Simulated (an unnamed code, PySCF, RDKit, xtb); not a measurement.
# CHLiSi: from the formula to a structure, part 2 of 2

Only the formula CHLiSi is given. Aim: find the structure of lowest free energy at 1000 K, then its properties.

xtb, the unnamed code and PySCF; isolated molecules. The steps go on from the part before.

## 13. Frequencies after a tight-binding relaxation (GFN2-xTB)

File start.xyz:

```xyz
4
c165
C      0.461412     0.314039     0.500279
Li    -0.486528     0.509168    -1.269956
Si    -1.013008     0.057847     1.189055
H      1.513834     0.452867     0.279601
```

Started as:

```
$ xtb start.xyz --gfn 2 --ohess tight
```

Log (excerpt; [...] marks lines left out):

```text
* xtb version 6.7.1
[...]
          :  # basis functions                  19          :
[...]
          :  # electrons                        10          :
[...]
          :  Hamiltonian                  GFN2-xTB          :
[...]
          :  net charge                          0          :
          :  unpaired electrons                  0          :
[...]
   *** convergence criteria satisfied after 14 iterations ***
[...]
   *** GEOMETRY OPTIMIZATION CONVERGED AFTER 10 ITERATIONS ***
[...]
   *** convergence criteria satisfied after 3 iterations ***
[...]
         ::                     SUMMARY                     ::
         :::::::::::::::::::::::::::::::::::::::::::::::::::::
         :: total energy              -4.511991852220 Eh    ::
         :: gradient norm              0.000097460745 Eh/a0 ::
         :: HOMO-LUMO gap              2.237520371025 eV    ::
         ::.................................................::
         :: SCC energy                -4.579144199855 Eh    ::
         :: -> isotropic ES            0.025838738274 Eh    ::
         :: -> anisotropic ES          0.010982350051 Eh    ::
         :: -> anisotropic XC         -0.012989904886 Eh    ::
         :: -> dispersion             -0.001607903091 Eh    ::
         :: repulsion energy           0.067152347635 Eh    ::
         :: add. restraining           0.000000000000 Eh    ::
         :: total charge               0.000000000000 e     ::
         :::::::::::::::::::::::::::::::::::::::::::::::::::::
[...]
         5        2.0000           -0.2574612              -7.0059 (HOMO)
         6                         -0.1752336              -4.7683 (LUMO)
[...]
     #   Z          covCN         q      C6AA      α(0)
     1   6          2.577    -0.388    39.395    10.262
     2   3          1.563     0.221    40.680    19.291
     3  14          1.685     0.168   196.245    29.782
     4   1          0.925    -0.001     3.074     2.742
[...]
molecular dipole:
                 x           y           z       tot (Debye)
 q only:       -0.927      -0.033      -0.357
   full:       -1.336       0.049      -1.106       4.411
molecular quadrupole (traceless):
[...]
          | TOTAL ENERGY               -4.511991852192 Eh   |
          | TOTAL ENTHALPY             -4.493534084790 Eh   |
          | TOTAL FREE ENERGY          -4.523798194239 Eh   |
          | GRADIENT NORM               0.000097319069 Eh/α |
[...]
```

## 14. Electronic excitations (TD-CAM-B3LYP/def2-SVPD)

An in-house driver calls PySCF's response routines at TD-CAM-B3LYP/def2-SVPD; it has no typed input.

Log:

```text
coarse grid: 4408 points
cycle   1  E = -335.3538414926  dE =  1.170e-01  |g| = 5.570e-01  |ddm| = 2.150e+00
cycle   2  E = -335.1580483406  dE =  1.958e-01  |g| = 9.126e-01  |ddm| = 1.534e+00
cycle   3  E = -335.4466917789  dE = -2.886e-01  |g| = 8.066e-02  |ddm| = 1.016e+00
cycle   4  E = -335.4491241170  dE = -2.432e-03  |g| = 2.252e-02  |ddm| = 1.645e-01
cycle   5  E = -335.4493452077  dE = -2.211e-04  |g| = 2.723e-03  |ddm| = 4.706e-02
cycle   6  E = -335.4493556584  dE = -1.045e-05  |g| = 8.919e-04  |ddm| = 1.001e-02
cycle   7  E = -335.4493571895  dE = -1.531e-06  |g| = 3.699e-04  |ddm| = 3.652e-03
final grid: 39360 points
cycle   8  E = -335.4898261150  dE = -1.696e-05  |g| = 3.673e-03  |ddm| = 2.061e-02
cycle   9  E = -335.4898195862  dE =  6.529e-06  |g| = 5.973e-03  |ddm| = 9.411e-03
cycle  10  E = -335.4898304271  dE = -1.084e-05  |g| = 3.992e-04  |ddm| = 5.951e-03
cycle  11  E = -335.4898305274  dE = -1.003e-07  |g| = 1.284e-04  |ddm| = 7.935e-04
cycle  12  E = -335.4898305489  dE = -2.151e-08  |g| = 3.579e-05  |ddm| = 4.136e-04
cycle  13  E = -335.4898305522  dE = -3.268e-09  |g| = 1.092e-05  |ddm| = 1.792e-04
cycle  14  E = -335.4898305525  dE = -2.619e-10  |g| = 3.538e-06  |ddm| = 4.387e-05
converged SCF energy = -335.4898305525

Static polarisability (au): isotropic 60.785, principal 53.428 57.665 71.263

Singlet excitations
state   eV       nm        f      main configurations
  1   2.9205    424.5   0.00187   H->L+1 0.64, H->L 0.25
  2   3.4333    361.1   0.02815   H->L 0.71, H->L+1 0.24
  3   3.8237    324.3   0.02590   H-1->L 0.41, H-1->L+1 0.32, H->L+4 0.16
  4   4.0944    302.8   0.03977   H-1->L 0.51, H-1->L+1 0.32, H->L+4 0.10
  5   4.6786    265.0   0.00320   H-1->L+4 0.84, H-1->L+2 0.12
  6   4.6838    264.7   0.02693   H-2->L 0.39, H-2->L+1 0.34, H->L+4 0.14
  7   5.1520    240.7   0.02329   H-2->L 0.47, H-2->L+1 0.22, H->L+2 0.19
  8   5.2568    235.9   0.18041   H->L+2 0.65, H-2->L+1 0.19

Triplet excitations (Tamm-Dancoff, eV): 2.6343 2.8505 3.3446
```

The roots found:

```csv
excited state,energy (eV),strength
1,2.921,0.0019
2,3.433,0.0282
3,3.824,0.0259
4,4.094,0.0398
5,4.679,0.0032
6,4.684,0.0269
7,5.152,0.0233
8,5.257,0.1804
```

## 15. NMR shieldings (GIAO PBE0/pcSseg-1)

An in-house driver calls PySCF's response routines at GIAO PBE0/pcSseg-1; it has no typed input.

Log:

```text
coarse grid: 4408 points
cycle   1  E = -335.3007612179  dE =  1.798e-01  |g| = 6.505e-01  |ddm| = 1.887e+00
cycle   2  E = -334.6590611826  dE =  6.417e-01  |g| = 1.357e+00  |ddm| = 1.763e+00
cycle   3  E = -335.4136640746  dE = -7.546e-01  |g| = 1.965e-01  |ddm| = 1.534e+00
cycle   4  E = -335.4284692678  dE = -1.481e-02  |g| = 6.293e-02  |ddm| = 3.289e-01
cycle   5  E = -335.4297815956  dE = -1.312e-03  |g| = 7.670e-03  |ddm| = 8.920e-02
cycle   6  E = -335.4298022592  dE = -2.066e-05  |g| = 1.206e-03  |ddm| = 1.042e-02
cycle   7  E = -335.4298027684  dE = -5.092e-07  |g| = 4.534e-04  |ddm| = 2.659e-03
final grid: 39360 points
cycle   8  E = -335.4368724615  dE = -2.061e-05  |g| = 6.353e-03  |ddm| = 1.332e-02
cycle   9  E = -335.4368118443  dE =  6.062e-05  |g| = 1.514e-02  |ddm| = 1.565e-02
cycle  10  E = -335.4368841630  dE = -7.232e-05  |g| = 1.043e-03  |ddm| = 1.255e-02
cycle  11  E = -335.4368845266  dE = -3.636e-07  |g| = 1.660e-04  |ddm| = 1.497e-03
cycle  12  E = -335.4368845371  dE = -1.058e-08  |g| = 4.504e-05  |ddm| = 2.582e-04
cycle  13  E = -335.4368845380  dE = -8.512e-10  |g| = 9.363e-06  |ddm| = 7.251e-05
converged SCF energy = -335.4368845380

GIAO shielding tensors (ppm)
atom      isotropic    diamagn.    paramagn.     s11        s22        s33       span
  0 C       33.331     263.036    -229.705    -93.702    -67.772    261.467    355.169
  1 Li      87.410     101.715     -14.305     79.182     79.413    103.635     24.453
  2 Si     299.799     881.920    -582.121    -31.562    105.534    825.425    856.987
  3 H       29.091      31.701      -2.610     21.885     22.663     42.726     20.841
```

Isotropic shieldings (absolute, not shifts):

| atoms | shielding (ppm) |
| --- | --- |
| C1 | 33.3 |
| Li2 | 87.4 |
| Si3 | 299.8 |
| H4 | 29.09 |

## 16. The cation at the same geometry (PBE0/def2-TZVPD)

File input.yaml:

```yaml
crystal:
  periodic: [false, false, false]
  atoms:
    - {symbol: C, position_ang: [0.461412, 0.314039, 0.500279]}
    - {symbol: Li, position_ang: [-0.486528, 0.509168, -1.269956]}
    - {symbol: Si, position_ang: [-1.013008, 0.057847, 1.189055]}
    - {symbol: H, position_ang: [1.513834, 0.452867, 0.279601]}
basis:
  gaussian:
    orbitals: def2-TZVPD
total_charge: 1
magnetization:
  spin_polarized: true
  initial_magnetization: 1
hamiltonian:
  xc: pbe0
```

Started as:

```
$ dft run input.yaml --threads 1 --pin off --max-ram 2610MiB --events-out events.jsonl --progress --plain --runs-dir runs
```

Log:

```text
Warning: RAYON_NUM_THREADS=1 ignored (pool sized by the plan → 1); use --threads N
Functional definition: PBE0
  name "PBE0"
  parameter a = 0.25
  parameter kappa = 0.804
  parameter beta = 0.06672455060314922
  exchange = (1 - a)*pbe_x(kappa = kappa, mu = beta*pi^2/3) + a*exact_x
  correlation = pbe_c(beta = beta)
686 factors; their error is unknown
mean field evaluation 1: about -9091.2254 eV, gradient 7.3e1 eV
mean field evaluation 2: about -8991.5293 eV, gradient 1.1e2 eV
mean field evaluation 4: about -9118.6670 eV, gradient 1.5e1 eV
mean field evaluation 8: about -9120.4746 eV, gradient 1.3e0 eV
mean field evaluation 16: about -9120.5716 eV, gradient 7.1e-2 eV
mean field evaluation 32: about -9120.7832 eV, gradient 3.5e0 eV
mean field -9121.18456788 eV, -335.1973503086 hartree, gradient 1.3e-5 eV, S^2 0.755262; 4 other end points of the search recorded, 0 dependent functions left out
reference -9121.18459381 eV, -335.1973512615 hartree; 12, 11 occupied and 94, 95 virtual orbitals, 686 factors
Total energy: -9121.18459381 eV, -335.1973512615 hartree
```

Run time: 5.4 s. Hardware: 1 thread of Arm Neoverse V2, shared host.

Difference from the parent: 7.67 eV.

## 17. The anion at the same geometry (PBE0/def2-TZVPD)

input.yaml, as its differences from that of step 16:

```diff
@@ -10,3 +10,2 @@
     orbitals: def2-TZVPD
-total_charge: 1
 magnetization:
@@ -14,2 +13,5 @@
   initial_magnetization: 1
+scf:
+  lower_state_search: "off"
+total_charge: -1
 hamiltonian:
```

Started as:

```
$ dft run input.yaml --threads 1 --pin off --max-ram 2610MiB --events-out events.jsonl --progress --plain --runs-dir runs
```

Log (excerpt; [...] marks lines left out):

```text
Warning: RAYON_NUM_THREADS=1 ignored (pool sized by the plan → 1); use --threads N
Functional definition: PBE0
  name "PBE0"
[...]
686 factors; their error is unknown
[...]
mean field -9129.34563688 eV, -335.4972640625 hartree, gradient 9.1e-6 eV, S^2 0.751154; 0 other end points of the search recorded, 0 dependent functions left out
reference -9129.34568131 eV, -335.4972656953 hartree; 13, 12 occupied and 93, 94 virtual orbitals, 686 factors
Total energy: -9129.34568131 eV, -335.4972656953 hartree
Checks for a lower state left out: stability, starts, cluster_reference, orbital_swaps, neighbouring_geometries, increment
```

Run time: 1.6 s. Hardware: 1 thread of Arm Neoverse V2, shared host.

Parent less the species with the added electron: 0.49 eV.

## 18. The triplet at the same geometry (PBE0/def2-TZVPD)

input.yaml, as its differences from that of step 17:

```diff
@@ -8,11 +8,5 @@
 basis:
-  gaussian:
-    orbitals: def2-TZVPD
-magnetization:
-  spin_polarized: true
-  initial_magnetization: 1
-scf:
-  lower_state_search: "off"
-total_charge: -1
-hamiltonian:
-  xc: pbe0
+  gaussian: {orbitals: def2-TZVPD}
+hamiltonian: {xc: {name: PBE0}}
+magnetization: {spin_polarized: true, initial_magnetization: 2}
+total_charge: 0
```

Started as:

```
$ dft run input.yaml --threads 1 --pin off --max-ram 2610MiB --events-out events.jsonl --progress --plain --runs-dir runs
```

Log:

```text
Warning: RAYON_NUM_THREADS=1 ignored (pool sized by the plan → 1); use --threads N
Functional definition: PBE0
  name "PBE0"
  parameter a = 0.25
  parameter kappa = 0.804
  parameter beta = 0.06672455060314922
  exchange = (1 - a)*pbe_x(kappa = kappa, mu = beta*pi^2/3) + a*exact_x
  correlation = pbe_c(beta = beta)
686 factors; their error is unknown
mean field evaluation 1: about -9110.3533 eV, gradient 5.3e1 eV
mean field evaluation 2: about -9042.0804 eV, gradient 8.9e1 eV
mean field evaluation 4: about -9125.0328 eV, gradient 9.1e0 eV
mean field evaluation 8: about -9125.9824 eV, gradient 1.5e0 eV
mean field evaluation 16: about -9126.1226 eV, gradient 1.5e-2 eV
mean field evaluation 32: about -9126.2832 eV, gradient 1.3e-1 eV
mean field evaluation 64: about -9126.1843 eV, gradient 1.5e0 eV
mean field -9126.28504228 eV, -335.3847892855 hartree, gradient 1.3e-5 eV, S^2 2.010675; 6 other end points of the search recorded, 0 dependent functions left out
reference -9126.28508466 eV, -335.3847908429 hartree; 13, 11 occupied and 93, 95 virtual orbitals, 686 factors
Total energy: -9126.28508466 eV, -335.3847908429 hartree
```

Run time: 11 s. Hardware: 1 thread of Arm Neoverse V2, shared host.

It lies 2.57 eV above the singlet.

## 19. Stability of the closed-shell solution (PBE0/def2-SVP)

File job.py:

```python
from pyscf import gto, dft

mol = gto.Mole()
mol.atom = [
    ('C', (0.461412, 0.314039, 0.500279)),
    ('Li', (-0.486528, 0.509168, -1.269956)),
    ('Si', (-1.013008, 0.057847, 1.189055)),
    ('H', (1.513834, 0.452867, 0.279601)),
]
mol.verbose = 3
mol.max_memory = 1860
mol.basis = 'def2-svp'
mol.build()

mf = dft.RKS(mol)
mf.xc = 'pbe0'
mf = mf.density_fit(auxbasis='def2-universal-jkfit')
mf.grids.level = 3
mf.max_cycle = 100
mf.kernel()
if not mf.converged:
    mf = mf.newton().run(mf.mo_coeff, mf.mo_occ)

e_tot = mf.e_tot
print(f'total energy: {e_tot:.8f} hartree')
mo_i, mo_e, stable_i, stable_e = mf.stability(internal=True, external=True, return_status=True)
print('stable: internal', stable_i, 'external', stable_e)
```

Started as:

```
$ OMP_NUM_THREADS=1 python job.py
```

Log:

```text
converged SCF energy = -335.328670169127
total energy: -335.32867017 hartree
<class 'pyscf.df.df_jk.DFRKS'> wavefunction is stable in the internal stability analysis
<class 'pyscf.df.df_jk.DFRKS'> wavefunction is stable in the real -> complex stability analysis
<class 'pyscf.df.df_jk.DFRKS'> wavefunction is stable in the RHF/RKS -> UHF/UKS stability analysis
stable: internal True external True
```

## 20. What came out

What follows sums up all 2 parts.

```
                                                    quantity                                                                   value
                                      lowest structure found                                           [Li]1[CH][Si]1 ‡, singlet, Cs
                                               next finalist                    [Li]1[CH][Si]1 ‡, triplet, 47.7 kcal/mol higher in G
                   share at equilibrium, among the finalists                                                                 100.0 %
                                                      funnel  14 starts, 4 minima at GFN2-xTB, 6 screening runs, 3 relaxed, 2 ranked
harmonic wavenumbers, lowest and highest (PBE0-D4/def2-TZVP)                                                       239 and 3225 cm⁻¹
                         rotational constants, same geometry                                              1.026, 0.4039, 0.2898 cm⁻¹
                             dipole moment (PBE0/def2-TZVPD)                                                                  5.95 D
                               HOMO energy (PBE0/def2-TZVPD)                                                                -5.71 eV
                               LUMO energy (PBE0/def2-TZVPD)                                                                -1.35 eV
                             HOMO–LUMO gap (PBE0/def2-TZVPD)                                                                 4.36 eV
                  lowest excitation (TD-CAM-B3LYP/def2-SVPD)                                                     2.92 eV (f = 0.002)
         lowest triplet excitation, same level, Tamm-Dancoff                                                                 2.63 eV
                                  vertical ionisation energy                                                                 7.67 eV
                                  vertical electron affinity                                                                 0.49 eV
                               vertical triplet less singlet                                                                +2.57 eV
```

**Reading.** The search ends on `[Li]1[CH][Si]1` ‡. The margin of 47.7 kcal/mol over the next finalist is beyond the usual error of the last level; it says nothing of structures that weren't ranked. HF/STO-3G, r2SCAN-D4/def2-SVP, PBE0-D4/def2-TZVP, HF/def2-TZVPP and MP2/def2-TZVPP already put its bonding pattern lowest among the structures in one piece. A large T1 diagnostic among the finalists warns that one reference determinant may not suffice. It concerns: the finalist [Li]1[CH][Si]1 ‡ (triplet). Lowest found is not proven lowest: the search is finite, and each finalist counts with one conformer. Bonds to the alkali or alkaline-earth atom are largely ionic, and its place along soft bends is ill-defined.

‡ marks the bonded skeleton alone, with all bonds drawn single: no Lewis structure was assigned that passes a check against the bond lengths.
